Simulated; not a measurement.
hcp Co

These are PBE (PAW) values and carry that method's errors.

Run with plane-wave cutoff 500 eV, 22×22×1 k mesh (along the axes of the cell as run), Fermi–Dirac smearing 0.1 eV, scalar-relativistic PAW data made under PBE.

Cell: relaxed at this level.

- surface energy of the (10-11) face: 2.44 J/m²
- work function of the (10-11) face: 4.80 eV

The slab of 16 atoms is relaxed and unreconstructed.

Cost on a shared machine: very roughly 6 core-hours.
